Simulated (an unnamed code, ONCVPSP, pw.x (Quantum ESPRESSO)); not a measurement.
**pw.x on fcc Ra: one setting changed**

Potential: optimised norm-conserving Vanderbilt (ONCV), ONCVPSP 4.0.1.1 (patched build), PBE; core [Xe] 4f14 5d10, reference 6s2 6p6 7s2; waves: 6s+7s: rc 3.05 bohr, ncon 4, nbas 7, qcut 3.2 1/bohr, 2 projectors; 6p: rc 2.75 bohr, ncon 4, nbas 7, qcut 6.2 1/bohr, 2 projectors, debl 2.5 Ha; d scattering state at 0.21 Ha: rc 2.55 bohr, ncon 3, nbas 6, qcut 3.7 1/bohr, 2 projectors, debl 3.9 Ha; local part: polynomial inside 1.85 bohr (lpopt 5, dvloc0 6 Ha); core correction: Teter function, fcfact 3, rcfact 1.15. In the d channel the program set the typed energies aside and used 0.050, 3.950 Ha.

The reference run (k-mesh 9³, cutoffs 50/200 Ry, Fermi–Dirac 0.01 Ry, mixing_beta 0.4, conv_thr 1e-9, no spin) gives 0.43 GPa at 68.232 Å³/atom, where all-electron LAPW gives 0.38 GPa. This run, with its own iteration cap, changes mixing_ndim to 2.

```
&control
  calculation='scf', prefix='x', pseudo_dir='./', outdir='./tmp', tstress=.true., disk_io='none'
/
&system
  ibrav=0, nat=1, ntyp=1, ecutwfc=50, ecutrho=200, nbnd=12,
  occupations='smearing', smearing='fd', degauss=0.01
/
&electrons
  conv_thr=1e-09, mixing_beta=0.4, electron_maxstep=60, mixing_ndim=2
/
ATOMIC_SPECIES
Ra 1.0 Ra.UPF
CELL_PARAMETERS angstrom
  0.00000000 3.24329188 3.24329188
  3.24329188 0.00000000 3.24329188
  3.24329188 3.24329188 0.00000000
ATOMIC_POSITIONS crystal
Ra 0.0000 0.0000 0.0000
K_POINTS automatic
9 9 9 0 0 0
```

```bash
pw.x < Ra.scf.in > Ra.scf.out
```

Task: How does the run end?

Result: It converges in 7 iterations; the free energy moves by +0.0 meV/atom and the pressure by +0.00 GPa. The result is that of the reference run.

```
Message from routine setup:
     using ibrav=0 with symmetry is DISCOURAGED, use correct ibrav instead
     lattice parameter (alat)  =       8.6676  a.u.
     unit-cell volume          =     460.4524 (a.u.)^3
     number of electrons       =        10.00
     number of Kohn-Sham states=           12
     kinetic-energy cutoff     =      50.0000  Ry
     charge density cutoff     =     200.0000  Ry
     scf convergence threshold =      1.0E-09
     Exchange-correlation= PBE
     number of k points=    35  Fermi-Dirac smearing, width (Ry)=  0.0100
     iteration #  1     ecut=    50.00 Ry     beta= 0.40
     total energy              =     -50.84384069 Ry
     estimated scf accuracy    <       0.00141674 Ry
     iteration #  2     ecut=    50.00 Ry     beta= 0.40
     total energy              =     -50.84386326 Ry
     estimated scf accuracy    <       0.00029264 Ry
     iteration #  3     ecut=    50.00 Ry     beta= 0.40
     total energy              =     -50.84391500 Ry
     estimated scf accuracy    <       0.00001762 Ry
     iteration #  4     ecut=    50.00 Ry     beta= 0.40
     total energy              =     -50.84391634 Ry
     estimated scf accuracy    <       0.00000037 Ry
     iteration #  5     ecut=    50.00 Ry     beta= 0.40
     total energy              =     -50.84391641 Ry
     estimated scf accuracy    <       0.00000003 Ry
     iteration #  6     ecut=    50.00 Ry     beta= 0.40
     total energy              =     -50.84391642 Ry
     estimated scf accuracy    <          9.0E-09 Ry
     iteration #  7     ecut=    50.00 Ry     beta= 0.40
     the Fermi energy is     6.1688 ev
!    total energy              =     -50.84391643 Ry
     estimated scf accuracy    <          5.5E-10 Ry
     smearing contrib. (-TS)   =      -0.00589263 Ry
     The total energy is F=E-TS. E is the sum of the following terms:
     one-electron contribution =     -11.49360270 Ry
     hartree contribution      =       7.58744943 Ry
     xc contribution           =      -9.52844497 Ry
     ewald contribution        =     -37.40342555 Ry
     convergence has been achieved in   7 iterations
          total   stress  (Ry/bohr**3)                   (kbar)     P=        4.25
     Message from routine punch:
     Nothing written, as per user request (disk_io='none')
```

The run took about 25 s on one core of a shared host (Neoverse-N1, 64 threads, 124 GiB, load 55).

Quantum ESPRESSO was version 7.5.
